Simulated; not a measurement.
Pulling on the N1–O2 bond in NO (multiplicity 2 held). Energies count from the point at 1.145 Å.


Unrestricted levels (U-) break spin symmetry where that is lower.

Cores are frozen in the correlated methods.

Programs: an electronic-structure code with Gaussian orbitals. Each number belongs to the level named beside it.

Energies in kcal/mol.

```
R (Å)  U-HF/cc-pVDZ  U-MP2/cc-pVDZ  U-SCS-MP2/cc-pVDZ  U-CCSD/cc-pVDZ  U-CCSD(T)/cc-pVDZ
-----  ------------  -------------  -----------------  --------------  -----------------
0.916         114.7            ___              139.6           138.5              141.5
1.030          15.8           28.8               28.1            27.7               29.5
1.145           0.0            0.0                0.0             0.0                0.0
1.259          13.4           36.5               36.2             9.7                8.6
1.374          30.0           65.8               64.7            34.0               31.4
1.546          52.4          102.2              100.4            73.2               71.1
1.717          59.5          129.8              127.9           100.7              101.2
2.004          54.9            ___              136.2           120.3              124.2
2.290          50.8          138.6              135.7           124.0              129.4
2.633          49.1          138.4              135.2           124.5              130.5
3.091          48.7          138.5              135.3           124.8              130.8
3.664          48.8          138.7              135.5           125.1              131.1
4.580          48.8            ___              135.6           125.2              131.2
```

Problem. What belongs in the gaps?

Solution. 
- 0.916, U-MP2/cc-pVDZ: 141.0
- 4.580, U-MP2/cc-pVDZ: 138.8
- 2.004, U-MP2/cc-pVDZ: 138.8

Doubts at one or more of the structures used: a spin-contaminated determinant (U-HF/cc-pVDZ, U-MP2/cc-pVDZ, U-SCS-MP2/cc-pVDZ, U-CCSD/cc-pVDZ, U-CCSD(T)/cc-pVDZ); T1 above 0.05 (U-CCSD/cc-pVDZ, U-CCSD(T)/cc-pVDZ); the program's own flag: large difference (U-CCSD/cc-pVDZ, U-CCSD(T)/cc-pVDZ).
